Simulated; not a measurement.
## Loss of H2: CH2N → CN + H2

Species: CH2N `C=[N]`, doublet; CN, doublet; H2 (hydrogen), singlet. 

Shapes, held fixed at every level: PBE0-D4/def2-TZVP. Programs: an electronic-structure code. The zero-point and thermal change to 298 K, harmonic and unscaled (PBE0-D4/def2-TZVP), is -19.7 kJ/mol.

Problem. Estimate ΔH(298 K) of this reaction.

Solution. B2PLYP/def2-TZVPP gives ΔH(298 K) = +212.1 kJ/mol; the levels span +212.1 to +259.4. The median of the levels is +236.2. No measured value is set beside it here. Spin contamination: CH2N (⟨S²⟩ up to 0.93), CN (⟨S²⟩ up to 1.11). Open shells run unrestricted unless RO is named. Core time is wall time times threads, on shared x86 and Arm servers, and rough.

```
               level                    kind  ΔH(298 K) (kJ/mol) core time (sum over the molecules)
       HF/def2-TZVPP            Hartree–Fock              +236.2                                  –
r2SCAN-D4/def2-TZVPP                meta-GGA              +231.2                              6.7 s
 B3LYP-D4/def2-TZVPP           global hybrid              +229.8                              4.2 s
 BHLYP-D4/def2-TZVPP           global hybrid              +259.4                                4 s
  PBE0-D4/def2-TZVPP           global hybrid              +248.6                              3.3 s
  wB97X-V/def2-TZVPP  range-separated hybrid              +244.3                               13 s
   B2PLYP/def2-TZVPP           double hybrid              +212.1                                5 s
```

Run times: 24 timed runs behind this (inputs of 2 to 4 atoms) needed 0.05 to 6.5 s of wall time each (median 0.98 s), on 2 threads of AMD EPYC 7R13 (where recorded). Among them: PBE0-D4/def2-TZVPP single point (3 runs), 0.05 to 0.86 s each; PBE0-D4/def2-TZVP vibrational analysis (3 runs), 0.15 to 6.5 s each. This isn't a like-for-like benchmark. Some hosts were shared, and the program was a development build.
